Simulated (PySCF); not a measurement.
The vertical singlet excitations below were computed for one of the candidates. Method: TDDFT PBE0/def2-SVPD, vertical, gas phase, core orbitals frozen in the response in PySCF. Geometries: GFN2-xTB, one conformer each.

| state | E (eV) | f | main configurations (H = HOMO, L = LUMO) |
| --- | --- | --- | --- |
| S1 | 7.33 | 0.0010 | H→L (86%) |
| S2 | 8.08 | 0.0038 | H-1→L (51%), H→L+1 (21%), H→L+2 (17%) |
| S3 | 8.42 | 0.0013 | H-1→L+1 (41%), H-1→L+2 (37%) |
| S4 | 8.49 | 0.0075 | H-2→L (77%), H-3→L (12%) |
| S5 | 8.79 | 0.0034 | H-4→L (65%), H-6→L (9%) |
| S6 | 9.04 | 0.015 | H→L+1 (53%), H→L+2 (23%), H-4→L (11%) |

Orbital energies (eV): HOMO-3 -10.59, HOMO-2 -10.47, HOMO-1 -10.23, HOMO -9.68, LUMO -0.27, LUMO+1 0.39, LUMO+2 0.73.

Problem. Which candidate is it? All have the formula C4H6FN.
A. `C/N=C\C=C/F`
B. `CC[C@H](F)C#N`
C. `F[C@@H]1C=NCC1`

Solution. B. Its S1, at 7.33 eV, is the highest among the candidates; the nearest of the others has S1 at 5.14 eV. S1 is HOMO→LUMO (86%). Löwdin shares by element: HOMO carbon 45% or more, nitrogen 32% (atoms not listed hold the other 23%); LUMO carbon 42% or more, nitrogen 29%, fluorine 12% (atoms not listed hold the other 17%). At the same level the other candidates give, for their lowest levels:
- `C/N=C\C=C/F`: 3.91 eV (f 0.001); 5.82 eV (f 0.519); 6.70 eV (f 0.024); 7.02 eV (f 0.024); 7.17 eV (f 0.006); T1 3.22 eV; HOMO -7.03, LUMO -1.47 eV
- `F[C@@H]1C=NCC1`: 5.14 eV (f 0.002); 7.23 eV (f 0.006); 7.28 eV (f 0.120); 7.85 eV (f 0.007); 7.90 eV (f 0.005); T1 4.24 eV; HOMO -7.68, LUMO -0.55 eV

Conformer computed: `[CH3:1][CH2:2][C@H:3]([F:4])[C:5]#[N:6]`: C1–C2–C3–F4 -66°.
Triplets come from the Tamm–Dancoff approximation.

Run times: 3 timed runs behind this (TDDFT PBE0/def2-SVPD; inputs of 12 atoms) took 21 to 45 s of wall time each, on one thread of Arm Neoverse N1 or Intel Xeon Platinum 8259CL (where recorded). Some hosts were shared, so the times are rough.
